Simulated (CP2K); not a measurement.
**C3H2Cl (SMILES C#C[CH]Cl) at PM6**

What is the vertical ionisation energy of C3H2Cl at PM6? 

Program for the calculation: CP2K 2026.2.

4 further runs of the same task are left out: 2 that didn't finish, 2 set aside as unsound or not needed.

### 1 The system as given

C3H2Cl has 6 atoms, charge 0, and is taken as a doublet. As SMILES, `C#C[CH]Cl`. Geometry: relaxed at GFN2-xTB.

Bond lengths: C1–C2 1.216 Å, C2–C3 1.359 Å, C3–Cl4 1.708 Å, C1–H5 1.048 Å, C3–H6 1.076 Å. Angles: C1–C2–C3 178.5°, C2–C3–Cl4 121.1°, C2–C1–H5 178.4°, C2–C3–H6 122.7°, Cl4–C3–H6 116.2°.

### 2 A single-point energy at PM6

run.inp

```
&GLOBAL
   PROJECT_NAME run
   RUN_TYPE ENERGY
   PRINT_LEVEL MEDIUM
&END
&FORCE_EVAL
   METHOD QUICKSTEP
   &DFT
      CHARGE 0
      MULTIPLICITY 2
      UKS T
      &QS
         METHOD PM6
         EPS_DEFAULT 1.0E-10
         &SE
            &COULOMB
               CUTOFF [angstrom] 50
               RC_RANGE [angstrom] 0
            &END
            &EXCHANGE
               CUTOFF [angstrom] 50
               RC_RANGE [angstrom] 0
            &END
         &END
      &END
      &POISSON
         PERIODIC NONE
         POISSON_SOLVER ANALYTIC
      &END
      &SCF
         SCF_GUESS ATOMIC
         EPS_SCF 1.0E-07
         MAX_SCF 40
         &OT ON
            MINIMIZER CG
            PRECONDITIONER FULL_ALL
         &END
         &OUTER_SCF
            EPS_SCF 1.0E-07
            MAX_SCF 10
         &END
      &END
      ! extra output
      &PRINT
         &MOMENTS
            PERIODIC F
            REFERENCE COM
            MAX_MOMENT 1
         &END
         &MO_CUBES
            NLUMO 3
            NHOMO -1
            WRITE_CUBE F
         &END
         &HIRSHFELD OFF
         &END
      &END
   &END
   &SUBSYS
      &CELL
         ABC [angstrom] 13.6 16.3 14.9
         PERIODIC NONE
      &END
      &COORD
         C      0.064450     1.332960    -0.809670
         C      0.074570     0.327700    -0.124800
         C      0.061960    -0.809900     0.618470
         Cl    -0.961050    -2.116460     0.213530
         H      0.074990     2.210830    -1.382260
         H      0.685080    -0.945130     1.484720
      &END
      &TOPOLOGY
         &CENTER_COORDINATES
         &END
      &END
   &END
&END
```

Started as:

```console
$ OMP_NUM_THREADS=1 cp2k.psmp -i run.inp -o run.out
```

The program printed (excerpt; [...] marks lines left out):

```text
CP2K| version string:                                       CP2K version 2026.2
[...]
 GLOBAL| Method name                                                        CP2K
[...]
 GLOBAL| Run type                                                         ENERGY
[...]
                             - Atoms:                                          6
[...]
                             - Spherical basis functions:                     23
[...]
 Number of electrons:                                                         11
[...]
     1 OT CG       0.15E+00    0.0     0.18560059       -20.5013208410 -2.05E+01
[...]
     9 OT CG       0.96E+00    0.0     0.00000009       -23.7644523339 -1.65E-11
  *** SCF run converged in     9 steps ***
  Core-core repulsion energy [eV]:                           1046.56040410564674
  Core Hamiltonian energy [eV]:                             -1025.64500009686117
  Two-electron integral energy [eV]:                        -1335.15807721445913
  Electronic energy [eV]:                                   -1693.22403870409062
  Total energy [eV]:                                         -646.66363459844388
  Atomic reference energy [eV]:                               649.01534360145763
  Heat of formation [kcal/mol]:                                54.23170224747338
[...]
 SE_DIPOLE| Moment [Debye]         -0.57565545      -0.83827861      -0.15733074
 SE_DIPOLE| Derivative [a.u.]       0.00000000       0.00000000       0.00000000
 *** WARNING in qs_scf_post_se.F:140 :: Printing of MO cube files not ***
 *** implemented for Semi-Empirical method.                           ***
 ENERGY| Total FORCE_EVAL ( QS ) energy [hartree]            -23.764452333894702
[...]
```

Wall time 1.6 s (1 thread of Intel Xeon 6975P-C (Granite Rapids), shared host); peak memory 0.19 GiB.

### 3 The singlet cation at the same level

calc.inp

```
&GLOBAL
   PROJECT_NAME calc
   RUN_TYPE ENERGY
   PRINT_LEVEL MEDIUM
&END GLOBAL

&FORCE_EVAL
   METHOD QUICKSTEP
   &DFT
      CHARGE 1
      MULTIPLICITY 1
      &QS
         METHOD PM6
         EPS_DEFAULT 1.0E-10
         &SE
            &COULOMB
               CUTOFF [angstrom] 50
               RC_RANGE [angstrom] 0
            &END COULOMB
            &EXCHANGE
               CUTOFF [angstrom] 50
               RC_RANGE [angstrom] 0
            &END EXCHANGE
         &END SE
      &END QS
      &POISSON
         PERIODIC NONE
         POISSON_SOLVER ANALYTIC
      &END POISSON
      &SCF
         SCF_GUESS ATOMIC
         EPS_SCF 1.0E-07
         MAX_SCF 30
         &OT ON
            MINIMIZER DIIS
            PRECONDITIONER FULL_ALL
         &END OT
         &OUTER_SCF
            EPS_SCF 1.0E-07
            MAX_SCF 8
         &END OUTER_SCF
      &END SCF
      &PRINT
         &MOMENTS
            PERIODIC F
            REFERENCE COM
            MAX_MOMENT 1
         &END MOMENTS
         &MO_CUBES
            NLUMO 1
            NHOMO -1
            WRITE_CUBE F
         &END MO_CUBES
         &HIRSHFELD OFF
         &END HIRSHFELD
      &END PRINT
   &END DFT
   &SUBSYS
      ! box in angstrom
      &CELL
         ABC [angstrom] 13.6 16.3 14.9
         PERIODIC NONE
      &END CELL
      &COORD
         C      0.064450     1.332960    -0.809670
         C      0.074570     0.327700    -0.124800
         C      0.061960    -0.809900     0.618470
         Cl    -0.961050    -2.116460     0.213530
         H      0.074990     2.210830    -1.382260
         H      0.685080    -0.945130     1.484720
      &END COORD
      &TOPOLOGY
         &CENTER_COORDINATES
         &END CENTER_COORDINATES
      &END TOPOLOGY
   &END SUBSYS
&END FORCE_EVAL
```

Started as:

```console
$ OMP_NUM_THREADS=1 cp2k.psmp -i calc.inp > calc.out 2>&1
```

The program printed (excerpt; [...] marks lines left out):

```text
CP2K| version string:                                       CP2K version 2026.2
[...]
 GLOBAL| Method name                                                        CP2K
[...]
 GLOBAL| Run type                                                         ENERGY
[...]
                             - Atoms:                                          6
[...]
                             - Spherical basis functions:                     23
[...]
 Number of electrons:                                                         20
[...]
     1 OT DIIS     0.15E+00    0.0     0.38154948       -20.2281176192 -2.02E+01
[...]
    11 OT DIIS     0.15E+00    0.0     0.00000005       -23.4436643823 -1.28E-12
  *** SCF run converged in    11 steps ***
  Core-core repulsion energy [eV]:                           1046.56040410564674
  Core Hamiltonian energy [eV]:                              -984.99874557825262
  Two-electron integral energy [eV]:                        -1398.99241807531916
  Electronic energy [eV]:                                   -1684.49495461591209
  Total energy [eV]:                                         -637.93455051026535
  Atomic reference energy [eV]:                               649.01534360145763
  Heat of formation [kcal/mol]:                               255.52917934034463
[...]
 SE_DIPOLE| Moment [Debye]         -1.49219417      -3.04022794       0.17057751
 SE_DIPOLE| Derivative [a.u.]       0.00000000       0.00000000       0.00000000
 *** WARNING in qs_scf_post_se.F:140 :: Printing of MO cube files not ***
 *** implemented for Semi-Empirical method.                           ***
 ENERGY| Total FORCE_EVAL ( QS ) energy [hartree]            -23.443664382271457
[...]
```

Run time: 1.2 s. Hardware: 1 thread of Intel Xeon 6975P-C (Granite Rapids), shared host; peak memory 0.18 GiB.

### 4 Results

Level: PM6.

```
                                          quantity           value
                      doublet C3H2Cl: total energy    -23.76445 Eh
                     doublet C3H2Cl: dipole moment          1.03 D
                 doublet C3H2Cl: heat of formation   54.2 kcal/mol
                      singlet cation: total energy    -23.44366 Eh
                 singlet cation: heat of formation  255.5 kcal/mol
vertical ionisation energy (to the singlet cation)        8.729 eV
```

Removing an electron at fixed nuclei costs 8.73 eV (201 kcal/mol). Only the singlet of the ionised species was computed; a triplet could lie lower.
